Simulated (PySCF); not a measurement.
Structure elucidation problem

The spectra below were simulated for a compound C5H8.

¹H NMR (500 MHz, computed): δ 2.03 (m, 2H), 1.40 (m, 2H), 1.31 (m, 2H), 0.62 (tdt, J = 6.6, 4.9, 1.2 Hz, 1H), 0.38 (dt, J = 4.9, 1.3 Hz, 1H).

¹³C{¹H} NMR (computed): δ 24.9 (CH2, 2C), 17.5 (CH2), 14.5 (CH, 2C).

Level of theory: PBE0-D3(BJ)/def2-SVP geometry, PBE0/pcSseg-1 with gauge-including orbitals, J: B3LYP/pcJ-1 (without the spin–dipole term), in PySCF 2.14.0 with density-fitted response routines (single conformer, no relativistic terms, in vacuum, fast rotation and ring inversion assumed for equivalent nuclei).

References, each an isolated molecule treated in the same way: ¹H (31.27 ppm), ¹³C (184.41 ppm) vs TMS.

Problem. Which candidate is it?
A. C=C/C=C\C
B. C1C[C@H]2C[C@@H]12
C. C=C1C[C@@H]1C
D. C1CC12CC2
E. C#CC(C)C

Solution. B. 

Rings plus π bonds: 2 (2 rings in the answer). 3 carbon signals for 5 carbons: some carbons are equivalent by symmetry or fast rotation. Carbon types of the structure: 2 × CH, 3 × CH2, which accounts for all hydrogens. δC 24.9: sp3 CH2 in a ring; a saturated carbon with 2 carbon neighbours and no heteroatom attached. δC 17.5, 14.5: three-membered-ring carbon; carbons of three-membered rings are unusually shielded. δH 2.03, 1.31: hydrogen on an sp3 CH2 in a ring. δH 1.40, 0.62, 0.38: hydrogen on a three-membered-ring carbon; cyclopropane-type protons are shielded by the ring. The protons at 0.38 and 0.62 share a coupling of 4.9 Hz (geminal).

The others: C#CC(C)C would give 4 carbon signals, not 3; C=C/C=C\C would give 5 carbon signals, not 3; C=C1C[C@@H]1C would give 5 carbon signals, not 3; C1CC12CC2 would give 2 carbon signals, not 3.

Splittings below 1 Hz are ignored in the labels, and close J values are merged. Couplings among chemically equivalent protons are left out too, so labels in AA′BB′ or AA′XX′ sets are apparent multiplicities. Unscaled 3J(H,H) at this level run about 10 % above measured values. Shifts are as computed. Against solution values, carbons near 30 ppm lie about +2 ppm off and those near 130 ppm about +5 ppm. Of 1211 compounds with measured shifts, 218 miss one by over three times the rms of a fit or turn the order of signals round; such compounds aren't used in these exercises.

Wall times with 13 atoms in the input: PBE0/pcSseg-1 NMR shielding (5 runs), 6.5 to 12 s each; B3LYP/pcJ-1 indirect spin-spin coupling, 24 s. They ran on one thread of Arm Neoverse V1 or Arm Neoverse V2 (where recorded). The times give a sense of scale, and aren't a controlled comparison. Some hosts were shared with other jobs.
